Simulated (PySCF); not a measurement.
All of these have the formula C4H8O. Level of theory: TDDFT CAM-B3LYP/def2-SVPD, vertical, gas phase, core orbitals frozen in the response (PySCF). Geometries: GFN2-xTB; one conformer of each isolated species. Triplets are in the Tamm–Dancoff approximation. 'Strongest' means the level of largest summed f among the lowest 8 singlets; it needn't be the same kind of state in each.

Question: Rank by computed lowest triplet energy, highest first.
A. `C/C=C/OC`
B. `OCC1CC1`
C. `CC(C)C=O`
D. `OC1CCC1`
E. `C=C(C)OC`

Answer: B (6.80 eV), D (6.53 eV), E (4.56 eV), A (4.42 eV), C (3.70 eV).

```tsv
SMILES	T1 (eV)	LUMO (eV)	strongest (eV)	first f ≥ 0.01 (nm)	α (au)	S1 mainly
OCC1CC1	6.80	1.32	8.60	149	51.5	H→L (79%)
OC1CCC1	6.53	1.28	8.13	158	50.9	H→L (89%)
C=C(C)OC	4.56	1.40	7.12	192	55.1	H→L (89%)
C/C=C/OC	4.42	1.45	7.03	196	55.5	H→L (90%)
CC(C)C=O	3.70	0.46	8.44	156	52.5	H→L (96%)
```

H and L stand for HOMO and LUMO.

- `OCC1CC1`: Löwdin shares by element: HOMO oxygen 54%, carbon 30% or more (atoms not listed hold the other 16%); LUMO hydrogen 29% or more, oxygen 23%, carbon 16% or more (atoms not listed hold the other 32%).
- `OC1CCC1`: Löwdin shares by element: HOMO oxygen 45%, carbon 30% or more, hydrogen 7% or more (atoms not listed hold the other 17%); LUMO oxygen 31%, hydrogen 28% or more, carbon 13% or more (atoms not listed hold the other 28%).
- `C=C(C)OC`: Löwdin shares by element: HOMO carbon 61% or more, oxygen 22%, hydrogen 4% or more; LUMO carbon 47% or more, hydrogen 8% or more (atoms not listed hold the other 45%).
- `C/C=C/OC`: Löwdin shares by element: HOMO carbon 62% or more, oxygen 25%; LUMO carbon 37% or more, hydrogen 19% or more (atoms not listed hold the other 44%).
- `CC(C)C=O`: S1 has the pattern of n→π* at C=O.

Timing: 5 timed runs behind this (TDDFT CAM-B3LYP/def2-SVPD; inputs of 13 atoms) took 14 to 19 s of wall time each (median 18 s), on one thread of Arm Neoverse V1 (where recorded). Some hosts were shared, so the times are rough.
